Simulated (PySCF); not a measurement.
**Worked example for nitrosyl chloride: ionisation energy to the radical cation**

Structure: `O=NCl` (ClNO).

Level of theory: ωB97X-D3(BJ)/ma-def2-TZVP single points in PySCF, grid level 2; every species was optimised with PBE0-D3(BJ)/def2-SVP. The prefix ma- adds one diffuse s and one diffuse p function on all atoms but H. Zero-point energies come from unscaled PBE0-D3(BJ)/def2-SVP harmonic frequencies.

```tsv
state	structure	E / Eh
parent	parent	-590.177798
radical cation	parent	-589.761247
radical cation	radical cation	-589.772708
parent	radical cation	-590.144488
```

Zero-point energy of the radical cation less that of the parent: 0.003 eV. 1 Eh = 27.2114 eV.

Task: Work out the vertical and adiabatic ionisation energy.

Result: Vertical: (-589.761247) − (-590.177798) = 0.416551 Eh = 11.33 eV. Adiabatic: 0.405090 Eh = 11.023 eV, and 11.03 eV with zero-point energy.

Task: And the inner reorganisation energy of self-exchange?

Result: The radical cation relaxes by 311.9 meV and the parent by 906.4 meV, so λ = 1218 meV.

Known limits: spin-orbit coupling is left out of the energies, which matters for open shells on the heavier atoms.

Time and hardware: 5 timed runs behind this (inputs of 3 atoms) took 1.5 to 51 s of wall time each (median 3.3 s), on one thread of Arm Neoverse V1. The hosts were shared, so the times are rough.
